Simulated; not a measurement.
Input (CCSD(T)/aug-cc-pVDZ):

Input:
```yaml
crystal:
  periodic: [false, false, false]
  atoms:
    - {symbol: N, position_ang: [-0.00000000, -0.00000000, -0.67553048]}
    - {symbol: O, position_ang: [0.00000000, 0.00000000, 0.59108917]}
basis:
  gaussian:
    orbitals: aug-cc-pVDZ
total_charge: -1
magnetization: {spin_polarized: true, initial_magnetization: 2}
correlation: {method: ccsd_t, electrons: outside_noble_gas}
```

End of the output:

```
cycle   1  -9.07932384 eV  change    1.2e-1 eV  update   1.1e-1
cycle   2  -9.41830998 eV  change   -3.4e-1 eV  update   3.6e-2
cycle   3  -9.54417248 eV  change   -1.3e-1 eV  update   2.7e-2
cycle   4  -9.54107818 eV  change    3.1e-3 eV  update   9.6e-3
cycle   5  -9.53899541 eV  change    2.1e-3 eV  update   4.8e-3
cycle   6  -9.54077847 eV  change   -1.8e-3 eV  update   2.0e-3
cycle   7  -9.54132726 eV  change   -5.5e-4 eV  update   1.3e-3
cycle   8  -9.54136854 eV  change   -4.1e-5 eV  update   4.4e-4
cycle   9  -9.54142744 eV  change   -5.9e-5 eV  update   1.7e-4
cycle  10  -9.54135359 eV  change    7.4e-5 eV  update   5.6e-5
cycle  11  -9.54138159 eV  change   -2.8e-5 eV  update   2.2e-5
cycle  12  -9.54139043 eV  change   -8.8e-6 eV  update   6.9e-6
cycle  13  -9.54139443 eV  change   -4.0e-6 eV  update   2.7e-6
perturbative correction -0.35887035 eV, -0.0131882421 hartree
Total energy: -3527.22983949 eV, -129.6233057591 hartree
```
